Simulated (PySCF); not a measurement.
Spectroscopy problems

[PySCF 2.14: σ from GIAO-PBE0/pcSseg-1; couplings computed with B3LYP/pcJ-1 (spin–dipole term left out of most H,H and C,H couplings); geometry: GFN2-xTB; no relativistic terms; fast rotation and ring inversion assumed for equivalent nuclei; isolated molecule; one computed conformer]

References, each an isolated molecule treated in the same way: 1H (31.72 ppm), 13C (186.93 ppm) against TMS. Multiplet labels drop J under 1 Hz and among equivalent protons, and merge close values. Unscaled 3J(H,H) run several per cent high. Shifts are as computed. Against solution values, carbons near 30 ppm lie about +3 ppm off and those near 130 ppm about +5 ppm. Of 1211 compounds with measured shifts, 218 miss one by over three times the rms of a fit or turn the order of signals round; such compounds aren't used in these exercises. OH and NH positions are gas-phase values without hydrogen bonding to other molecules.

(1) C$_{3}$H$_{7}$N. 1H NMR (400 MHz, computed): δ 6.40 (ddt, J = 18.0, 11.5, 6.7 Hz, 1H), 5.46 (dt, J = 18.0, 2.0 Hz, 1H), 5.27 (dt, J = 11.5, 1.9 Hz, 1H), 3.68 (dt, J = 6.7, 2.0 Hz, 2H), 0.52 (br s, 2H). 13C{1H} NMR (computed): δ 150.4, 120.8, 53.3. Identify the compound.

(2) C$_{3}$H$_{7}$N. 1H NMR (400 MHz, computed): δ 10.25 (br s, 1H), 2.01 (s, 3H), 1.89 (s, 3H). 13C{1H} NMR (computed): δ 177.5, 31.5, 29.5. What is it?

Answers

(1) `C=CCN`. The formula gives 1 degree of unsaturation (no ring in the answer). 3 carbon signals for 3 carbons: no two carbons are equivalent. Carbon types of the structure: 1 × CH, 2 × CH2, leaving 2 H on heteroatoms. δC 150.4: alkene CH; as expected for a trigonal carbon in a double bond. δC 120.8: terminal =CH2 carbon; as expected for a trigonal carbon in a double bond. δH 6.40: hydrogen on an alkene CH; olefinic region. δH 3.68: hydrogen on an allylic sp3 CH2 bonded to N; its carbon carries N, an electronegative neighbour. The protons at 5.46 and 6.40 share a coupling of 18.0 Hz (vicinal, trans across C=C). The protons at 5.27 and 6.40 share a coupling of 11.5 Hz (vicinal, cis across C=C). The protons at 6.40 and 3.68 share a coupling of 6.7 Hz (vicinal).

(2) 2-propanimine (SMILES CC(C)=N). Rings plus π bonds: 1 (no ring in the answer). 3 carbon signals for 3 carbons: no two carbons are equivalent. Carbon types of the structure: 1 × C, 2 × CH3, leaving 1 H on heteroatoms. δC 177.5: C=N carbon. δC 31.5, 29.5: methyl carbon; saturated and bonded to C and H only. δH 10.25: hydrogen on an imine nitrogen; exchangeable; this is the value without hydrogen bonding to other molecules. δH 2.01, 1.89: hydrogen on a methyl carbon.

Wall-clock times with 11 atoms in the input: PBE0/pcSseg-1 NMR shielding (2 runs), 5.4 to 6.1 s each; B3LYP/pcJ-1 indirect spin-spin coupling (2 runs), 11 to 13 s each. They ran on one thread (processor not recorded). Each time covers all that its run computed.
